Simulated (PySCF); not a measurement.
# singlet [C2H5]+: levels of theory compared

We compute a comparison of 6 runs (B3LYP/STO-6G, M06-2X/STO-6G, SVWN5/STO-6G, r2SCAN/STO-6G, wB97X-V/STO-6G, CCSDTQ/STO-6G) of singlet [C2H5]+. Input form: a Python script.

Program for the calculation: PySCF 2.14.0.

### 1 The structure to begin with

[C2H5]+ has 7 atoms, charge +1, and is taken as a singlet. SMILES of the parent species: `[CH2]C`. The coordinates come from a GFN2-xTB relaxation. That shape belongs to the parent species and isn't relaxed for this state.

Bond lengths: C1–C2 1.471 Å, C1–H3 1.072 Å, C1–H4 1.072 Å, C2–H5 1.090 Å, C2–H6 1.099 Å, C2–H7 1.090 Å. Angles: C1–C2–H5 111.2°, C1–C2–H6 111.3°, C1–C2–H7 111.2°, C2–C1–H3 120.6°, C2–C1–H4 120.5°, H5–C2–H6 106.7°, H5–C2–H7 109.4°, H6–C2–H7 106.7°, H3–C1–H4 118.5°.

### 2 A single-point energy at B3LYP/STO-6G (run 1)

Input file job.py:

```python
from pyscf import gto, dft

mol = gto.Mole()
mol.atom = '''
C     -0.237368    -1.589316     0.167316
C      0.178315     1.134535    -0.196078
H     -2.115416    -2.348608     0.206283
H      1.309561    -2.814690     0.624743
H      2.031796     1.503579    -1.014859
H      0.109699     2.156877     1.611445
H     -1.276623     1.957643    -1.398832
'''
mol.charge = 1
mol.max_memory = 1860
mol.basis = 'sto-6g'
mol.verbose = 3
mol.unit = 'bohr'
mol.build()

ks = dft.RKS(mol)
ks.xc = 'b3lyp'
ks.conv_tol = 1e-10
ks.grids.level = 5
ks.kernel()
if not ks.converged:
    ks = ks.newton().run(ks.mo_coeff, ks.mo_occ)

etot = ks.e_tot
print('Final energy', etot)
```

Launch:

```
$ OMP_NUM_THREADS=1 python job.py
```

Output:

```text
converged SCF energy = -78.684105846065
Final energy -78.684105846065
```

It took 5.1 s on 1 thread of Intel Xeon Platinum 8259CL at 2.50GHz (Skylake/Cascade Lake), shared host; peak memory 0.19 GiB.

### 3 The energy at M06-2X/STO-6G (run 2)

Input file geometry.xyz:

```xyz
7
C2H5
C     -0.125610    -0.841030     0.088540
C      0.094360     0.600370    -0.103760
H     -1.119430    -1.242830     0.109160
H      0.692990    -1.489470     0.330600
H      1.075180     0.795660    -0.537040
H      0.058050     1.141370     0.852740
H     -0.675560     1.035940    -0.740230
```

Input file input.py:

```python
from pyscf import gto, dft

mol = gto.M(
    atom='geometry.xyz',
    verbose=3,
    spin=0,
    max_memory=1860,
    charge=1,
    basis='sto-6g',
)

ks = dft.RKS(mol)
ks.xc = 'm06-2x'
ks.conv_tol = 1e-10
ks.grids.level = 5
ks.kernel()
if not ks.converged:
    ks = ks.newton().run(ks.mo_coeff, ks.mo_occ)

e_final = ks.e_tot
print('E(%s) = %.9f' % ('M06-2X', e_final))
```

Launch:

```
$ OMP_NUM_THREADS=1 python input.py
```

Output:

```text
converged SCF energy = -78.6340808766778
E(M06-2X) = -78.634080877
```

It took 6.6 s on 1 thread of Intel Xeon Platinum 8259CL at 2.50GHz (Skylake/Cascade Lake), shared host; peak memory 0.19 GiB.

Runs 3 to 4 aren't shown in full; the table further down has their settings and results.

### 4 The energy at wB97X-V/STO-6G (run 5)

Input file run.py:

```python
from pyscf import gto, dft

mol = gto.M(
    atom='''
C     -0.237368    -1.589316     0.167316
C      0.178315     1.134535    -0.196078
H     -2.115416    -2.348608     0.206283
H      1.309561    -2.814690     0.624743
H      2.031796     1.503579    -1.014859
H      0.109699     2.156877     1.611445
H     -1.276623     1.957643    -1.398832
''',
    max_memory=1860,
    verbose=3,
    unit='bohr',
    charge=1,
    basis='sto-6g',
)

myscf = dft.RKS(mol, xc='wb97x-v')
myscf.grids.level = 5
myscf.nlcgrids.level = 1
myscf.conv_tol = 1e-10
myscf.kernel()
if not myscf.converged:
    myscf = myscf.newton().run(myscf.mo_coeff, myscf.mo_occ)

etot = myscf.e_tot
print(f'total energy: {etot:.8f} hartree')
```

Launch:

```
$ OMP_NUM_THREADS=1 python run.py
```

Output:

```text
converged SCF energy = -78.6645281142469
total energy: -78.66452811 hartree
```

Run time: 39 s. Hardware: 1 thread of Intel Xeon Platinum 8259CL at 2.50GHz (Skylake/Cascade Lake), shared host; peak memory 0.19 GiB.

### 5 The energy at CCSDTQ/STO-6G (run 6)

Input file input.py:

```python
from pyscf import gto, cc

molecule = gto.Mole()
molecule.atom = '''
C       -0.125610      -0.841030       0.088540
C        0.094360       0.600370      -0.103760
H       -1.119430      -1.242830       0.109160
H        0.692990      -1.489470       0.330600
H        1.075180       0.795660      -0.537040
H        0.058050       1.141370       0.852740
H       -0.675560       1.035940      -0.740230
'''
molecule.verbose = 3
molecule.max_memory = 1860
molecule.basis = 'sto-6g'
molecule.charge = 1
molecule.build()

calc0 = molecule.RHF()
calc0.conv_tol = 1e-10
calc0.kernel()
if not calc0.converged:
    calc0 = calc0.newton().run(calc0.mo_coeff, calc0.mo_occ)

mycc = cc.CCSDTQ(calc0, frozen=2)
mycc.kernel()
energy = mycc.e_tot
print(f'total energy: {energy:.8f} hartree')
```

Launch:

```
$ OMP_NUM_THREADS=1 python input.py
```

Output:

```text
converged SCF energy = -78.1559547107562
_make_eris_incore_RCCSDTQ

WARN: A large `blksize` is being used, which may cause large memory consumption
      for storing contraction intermediates. If memory is sufficient, consider using
      `pyscf.cc.rccsdtq_highm.RCCSDTQ` instead.

RCCSDTQ converged
E(RCCSDTQ) = -78.28835794602088   E_corr = -0.1324032352646828
E_corr(same-spin) = -0.0101926472784199
E_corr(oppo-spin) = -0.122210587986263
total energy: -78.28835795 hartree
```

Run time: 50 s. Hardware: 1 thread of Intel Xeon Platinum 8259CL at 2.50GHz (Skylake/Cascade Lake), shared host; peak memory 0.19 GiB.

### 6 Overview of the runs

```tsv
run	level	nlc grid	integration grid	energy (Eh)	HOMO energy (eV)	LUMO energy (eV)	HOMO–LUMO gap (eV)	wall time
1	B3LYP/STO-6G	–	5	-78.684106	-17.47	-11.16	6.31	5.1 s
2	M06-2X/STO-6G	–	5	-78.634081	-19.02	-9.60	9.42	6.6 s
3	SVWN5/STO-6G	–	5	-77.899593	-16.02	-12.20	3.82	3.9 s
4	r2SCAN/STO-6G	–	5	-78.633200	-16.55	-11.85	4.70	6.6 s
5	wB97X-V/STO-6G	1	5	-78.664528	-20.20	-8.33	11.87	39 s
6	CCSDTQ/STO-6G	–	–	-78.288358	-21.20	-5.41	15.79	50 s
```

### 7 What came out

| quantity | value |
| --- | --- |
| run 6: total energy | -78.28836 Eh |
| run 6: HOMO energy (Hartree–Fock orbitals) | -21.20 eV |
| run 6: LUMO energy (Hartree–Fock orbitals) | -5.41 eV |
| run 6: HOMO–LUMO gap (Hartree–Fock orbitals) | 15.79 eV |
| run 6: correlation energy (2 core orbitals frozen) | -132.4 mEh |
| run 6: T1 diagnostic | 0.015 |

Over runs 1, 2, 3, 4, 5 the HOMO–LUMO gap runs from 3.82 eV (SVWN5/STO-6G) to 11.87 eV (wB97X-V/STO-6G). Totals of different functionals can't be ranked against each other. In runs 1, 2, 3, 4, 5, 6 the basis is minimal, so the values are rough. All runs together took 1.8 min, the longest 50 s.
